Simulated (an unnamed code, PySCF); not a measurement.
Gas-phase enthalpy of formation at 298 K, by the atomisation route, of CCC(=O)O (SMILES; C3H6O2). Structures are relaxed separately at B3LYP-D3(BJ)/def2-TZVP in the unnamed code, one conformer each, not searched for the lowest. Correlated levels leave the core frozen unless marked. UHF or UKS for open shells. No spin-orbit coupling. Non-relativistic. CBS(X,Y): correlation extrapolated as X^-3; Hartree-Fock from the larger set. [CCSD(T)-MP2]/basis is that difference in the basis named. Thermal terms are rigid-rotor harmonic-oscillator values from B3LYP-D3(BJ) frequencies (PySCF) at 298.15 K and 1 atm. 1 Eh = 627.5095 kcal/mol.

```json
[
 {"species": "CCC(=O)O", "count": "1", "E, RI-MP2/CBS(aug-cc-pVTZ,aug-cc-pVQZ)+[CCSD(T)-MP2]/aug-cc-pVTZ (unnamed code) (Eh)": "-268.13408", "E, PBE/def2-TZVPD (unnamed code) (Eh)": "-268.19970", "measured ΔHf at 0 K (kcal/mol)": "-", "H(298) - H(0) of the element (kcal/mol)": "-"},
 {"species": "C atom", "count": "3", "E, RI-MP2/CBS(aug-cc-pVTZ,aug-cc-pVQZ)+[CCSD(T)-MP2]/aug-cc-pVTZ (unnamed code) (Eh)": "-37.79159", "E, PBE/def2-TZVPD (unnamed code) (Eh)": "-37.79605", "measured ΔHf at 0 K (kcal/mol)": "169.98", "H(298) - H(0) of the element (kcal/mol)": "0.25"},
 {"species": "H atom", "count": "6", "E, RI-MP2/CBS(aug-cc-pVTZ,aug-cc-pVQZ)+[CCSD(T)-MP2]/aug-cc-pVTZ (unnamed code) (Eh)": "-0.49995", "E, PBE/def2-TZVPD (unnamed code) (Eh)": "-0.49962", "measured ΔHf at 0 K (kcal/mol)": "51.63", "H(298) - H(0) of the element (kcal/mol)": "1.01"},
 {"species": "O atom", "count": "2", "E, RI-MP2/CBS(aug-cc-pVTZ,aug-cc-pVQZ)+[CCSD(T)-MP2]/aug-cc-pVTZ (unnamed code) (Eh)": "-75.00563", "E, PBE/def2-TZVPD (unnamed code) (Eh)": "-75.01069", "measured ΔHf at 0 K (kcal/mol)": "58.99", "H(298) - H(0) of the element (kcal/mol)": "1.04"}
]
```

Molecule: zero-point energy 56.61, H(298) - H(0) 4.19 kcal/mol. The route leaves out scalar relativity and anharmonic zero-point terms, the atoms' spin-orbit terms, and in the frozen-core level the core correlation. Atomic data: G2/97 table in ASE.

Task: Work out De, D0 and ΔHf at 0 and 298 K at both levels, and their errors against the measured value.

Result: 
The atoms' values sum to 937.70 (0 K) and 8.89 (thermal), in kcal/mol.
- RI-MP2/CBS(aug-cc-pVTZ,aug-cc-pVQZ)+[CCSD(T)-MP2]/aug-cc-pVTZ: De = 1097.11; D0 = 1097.11 - 56.61 = 1040.50; ΔHf(0 K) = 937.70 - 1040.50 = -102.80; ΔHf(298 K) = -102.80 + 4.19 - 8.89 = -107.50; error +1.4.
- PBE/def2-TZVPD: De = 1124.78; D0 = 1124.78 - 56.61 = 1068.17; ΔHf(0 K) = 937.70 - 1068.17 = -130.47; ΔHf(298 K) = -130.47 + 4.19 - 8.89 = -135.17; error -26.3.
Measured: -108.9 kcal/mol (CRC Handbook, as tabulated in the package chemicals). This is an older compilation, not checked against later work.
